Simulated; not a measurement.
# SiN+ (singlet): inputs that go wrong

3 inputs are run for SiN+ (singlet) as typed; the log has to tell whether the result can be used and what must change.

Method: the settings change from run to run; program: unnamed code, Gaussian basis.

12 further runs of the same task are left out: 7 that didn't finish, 5 set aside as unsound or not needed. Runs told in other sessions of the task aren't counted.

## 1. What is computed

The geometry is a PBE0/def2-TZVP stationary point (not a proven minimum) of the parent state, kept for this charge and spin.

2 atoms, charge 1, spin multiplicity 1.

Atoms are counted from 1 here; the program's logs count them from 0.

Bond lengths: Si1–N2 1.785 Å.

Coordinates:

```xyz
2

Si    0.00000    0.00000    0.00000
N     0.00000    0.00000    1.78540
```

## 2. Attempt 1

in.yaml

```yaml
crystal:
  periodic: [false, false, false]
  atoms:
    - {symbol: Si, position_ang: [0.000000, 0.000000, 0.000000]}
    - {symbol: N, position_ang: [0.000000, 0.000000, 1.785400]}
basis:
  gaussian: {orbitals: cc-pVDZ}
total_charge: 1
magnetization: {spin_polarized: false, initial_magnetization: 1}
hamiltonian: {xc: {name: PBE0}}
correlation: {method: ccsd, electrons: outside_noble_gas}
scf: {lower_state_search: full}
output: {forces: true}
```

Command:

```console
dft run in.yaml --threads 1 --pin off --events-out ev --progress --plain --max-ram 2393MiB
```

Standard output:

```text
Error: a molecule whose nuclei and cores have a total charge of 21 cannot have a net charge of 1 together with 1 unpaired electrons
```

Run time: 0.03 s. Hardware: 1 thread of Arm Neoverse V2, shared host.

What is wrong: The run was refused. The number of unpaired electrons doesn't fit the electron count. Cure: make charge and initial_magnetization agree.

## 3. Attempt 2

in.yaml

```yaml
crystal:
  periodic: [false, false, false]
  atoms:
    - {symbol: Si, position_ang: [0.000000, 0.000000, 0.000000]}
    - {symbol: N, position_ang: [0.000000, 0.000000, 1.785400]}
basis:
  gaussian: {orbitals: cc-pVDZ}
total_charge: 1
magnetization: {spin_polarized: false}
correlation: {method: dmrg, electrons: valence}
scf: {lower_state_search: off}
```

The command is unchanged.

Standard output:

```text
Error: YAML parse error: error: line 10 column 23: unknown variant `dmrg`, expected one of mp2, rpa, ccsd, ccsd_t, bccd, bccd_t, ccsdt, ccsdt_q, ccsdt_q_b, ccsdtq, fci, sc_nevpt2, fic_nevpt4_sd, fic_mrcisd_q, fic_mrcisd_q_relaxed
  --> <input>:10:23
   |
 8 | total_charge: 1
 9 | magnetization: {spin_polarized: false}
10 | correlation: {method: dmrg, electrons: valence}
   |                       ^ unknown variant `dmrg`, expected one of mp2, rpa, ccsd, ccsd_t, bccd, bccd_t, ccsdt, ccsdt_q, ccsdt_q_b, ccsdtq, fci, sc_nevpt2, fic_nevpt4_sd, fic_mrcisd_q, fic_mrcisd_q_relaxed
11 | scf: {lower_state_search: off}
   |
```

It took 0.03 s on 1 thread of Arm Neoverse V2, shared host.

What is wrong: The run was refused. The method's name isn't one that the program knows. Fix: name one from the list in the message.

## 4. Attempt 3

in.yaml

```yaml
crystal:
  periodic: [false, false, false]
  atoms:
    - {symbol: Si, position_ang: [0.000000, 0.000000, 0.000000]}
    - {symbol: N, position_ang: [0.000000, 0.000000, 1.785400]}
basis:
  gaussian: {orbitals: "6-31G*", fitting: {mean_field: def2-universal-jkfit}, point_charges: [{charge: 1.00, position_ang: [2.597, -0.824, 0.783]}]}
total_charge: 1
correlation: {method: fic_mrcisd_q, electrons: outside_noble_gas, active_space: {window: {electrons: 2, orbitals: 2}}}
scf: {lower_state_search: full}
magnetization: {spin_polarized: true, initial_magnetization: 0}
```

The command is unchanged.

Standard output:

```text
Error: invalid value for `correlation.active_space`: it starts from restricted Hartree–Fock orbitals; set hamiltonian.xc: hf without magnetization.spin_polarized
```

Run time: 0.03 s. Hardware: 1 thread of Arm Neoverse V2, shared host.

**Diagnosis.** The run was refused. An active space is asked on unrestricted orbitals. To mend it, drop spin_polarized: true.

## 5. How the runs ended

| attempt | level | ended | cause | time |
| --- | --- | --- | --- | --- |
| 1 | CCSD/cc-pVDZ | refused | the number of unpaired electrons doesn't fit the electron count | 0.03 s |
| 2 | 'dmrg'/cc-pVDZ | refused | the method's name isn't one that the program knows | 0.03 s |
| 3 | MRCISD+Q(2,2)/6-31G* | refused | an active space is asked on unrestricted orbitals | 0.03 s |

3 refused.
